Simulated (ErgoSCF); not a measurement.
# One shape, several levels: CH2N (SMILES [CH]=N)

Wanted: a comparison of 3 runs (UB3LYP/6-311G, UBLYP/DunningTZ, UKT1/6-311+G*) of CH2N. 

Program for the calculation: ErgoSCF 3.8.

**1. The molecule**

CH2N: 4 atoms, total charge 0, spin state doublet. SMILES: `[CH]=N`. The shape is that of a GFN2-xTB optimisation.

Bond lengths: C1–N2 1.210 Å, C1–H3 1.081 Å, N2–H4 1.023 Å. Angles: C1–N2–H4 130.6°, N2–C1–H3 137.7°.

**2. The energy at UB3LYP/6-311G (run 1)**

File mol.xyz:

```xyz
4
CH2N
C      0.385180    -0.232320     0.515520
N      0.247250     0.607200    -0.344340
H     -0.141410    -1.107130     0.869550
H     -0.491010     0.732250    -1.040720
```

Run with:

```bash
ergo -m mol.xyz -e 'set_nthreads("env")' -e 'scf.max_number_of_iterations = 100' -e 'spin_polarization = 1' -e 'basis = "6-311G"' -e 'scf.output_mulliken_pop = 1' -e 'scf.use_diagonalization = 1' -e 'tmpdir = "."' -e 'XC.type = "Turbo"' -e 'run "B3LYP-G"'
```

Log:

```text
INMA ERGO version 3.8
[... 39 lines left out ...]
INSC nuclearEnergy, energy_2el, energy = 28.430504, 74.359779, -90.567085
[... 88 lines left out ...]
INSC nuclearEnergy, energy_2el, energy = 28.430504, 60.437751, -93.906185
[... 91 lines left out ...]
INSC nuclearEnergy, energy_2el, energy = 28.430504, 59.868355, -93.951174
[... 83 lines left out ...]
INSC nuclearEnergy, energy_2el, energy = 28.430504, 59.868258, -93.951177
[... 21 lines left out ...]
INSC SCF: dipole_moment_z [atomic units] =      -0.25453774
[... 10 lines left out ...]
INSC Sum of Mulliken atomic spin densities:       1.0000000
```

Wall time 10 s (1 thread of Intel Xeon at 2.50GHz (Skylake/Cascade Lake), shared host); peak memory 0.27 GiB.

**3. A single-point energy at UBLYP/DunningTZ (run 2)**

File geom.xyz:

```xyz
4
CH2N
C      0.385180    -0.232320     0.515520
N      0.247250     0.607200    -0.344340
H     -0.141410    -1.107130     0.869550
H     -0.491010     0.732250    -1.040720
```

File ergo.in:

```
# CH2N, BLYP
set_nthreads(1)
molecule "geom.xyz"
scf.output_mulliken_pop = 1
scf.use_diagonalization = 1
basis = "DunningTZ"
spin_polarization = 1
charge = 0
tmpdir = "."
scf.max_number_of_iterations = 150
run "BLYP"
```

Run with:

```bash
ergo < ergo.in
```

Log:

```text
INMA ERGO version 3.8
[... 37 lines left out ...]
INSC nuclearEnergy, energy_2el, energy = 28.430504, 79.275734, -88.218071
[... 76 lines left out ...]
INSC nuclearEnergy, energy_2el, energy = 28.430504, 58.781598, -93.534829
[... 80 lines left out ...]
INSC nuclearEnergy, energy_2el, energy = 28.430504, 59.854865, -93.933989
[... 74 lines left out ...]
INSC nuclearEnergy, energy_2el, energy = 28.430504, 59.854854, -93.933989
[... 9 lines left out ...]
INSC SCF: dipole_moment_z [atomic units] =      -0.30467440
[... 10 lines left out ...]
INSC Sum of Mulliken atomic spin densities:       1.0000000
```

Run time: 13 s. Hardware: 1 thread of Intel Xeon at 2.50GHz (Skylake/Cascade Lake), shared host; peak memory 0.27 GiB.

**4. The energy at UKT1/6-311+G(d) (run 3)**

File run.inp:

```
set_nthreads(1)
molecule_inline
C  0.72788471 -0.43902117 0.97419161
N  0.46723478 1.14744170 -0.65070829
H  -0.26722617 -2.09217248 1.64321135
H  -0.92787442 1.38375195 -1.96667577
EOF
tmpdir = "."
scf.max_number_of_iterations = 100
scf.output_mulliken_pop = 1
basis = "6-311+Gs"
scf.convergence_threshold = 1e-06
spin_polarization = 1
run "KT1"
```

Run with:

```bash
ergo run.inp
```

Log:

```text
INMA ERGO version 3.8
[... 9 lines left out ...]
INMA  convergence_threshold := 1e-06
[... 55 lines left out ...]
INDE PURIFICATION CONVERGED after 41 iterations
[... 47 lines left out ...]
INSC nuclearEnergy, energy_2el, energy = 28.430504, 58.808463, -95.148347
[... 46 lines left out ...]
INDE PURIFICATION CONVERGED after 39 iterations
[... 44 lines left out ...]
INDE PURIFICATION CONVERGED after 35 iterations
[... 29 lines left out ...]
INSC SCF: dipole_moment_z [atomic units] =      -0.24382271
[... 10 lines left out ...]
INSC Sum of Mulliken atomic spin densities:       1.0000000
```

It took 11 s on 1 thread of Intel Xeon at 2.50GHz (Skylake/Cascade Lake), shared host; peak memory 0.27 GiB.

**5. Overview of the runs**

```tsv
run	level	SCF iteration cap	solver	SCF convergence threshold	energy (Eh)	dipole moment (D)	⟨S²⟩	wall time
1	UB3LYP/6-311G	100	diagonalisation	–	-93.951177	2.49	0.753	10 s
2	UBLYP/DunningTZ	150	diagonalisation	–	-93.933989	2.68	0.752	13 s
3	UKT1/6-311+G*	100	purification	1e-06	-95.152526	2.27	0.753	11 s
```

**6. Outcome**

```
            quantity         value
 run 3: total energy  -95.15253 Eh
run 3: dipole moment        2.27 D
         run 3: ⟨S²⟩         0.753
```

What this shows: The dipole moment runs from 2.27 D (UKT1/6-311+G*) to 2.68 D (UBLYP/DunningTZ). Basis or surroundings differ between these two runs. Totals of different functionals can't be ranked against each other. All runs together took 33 s, the longest 13 s.
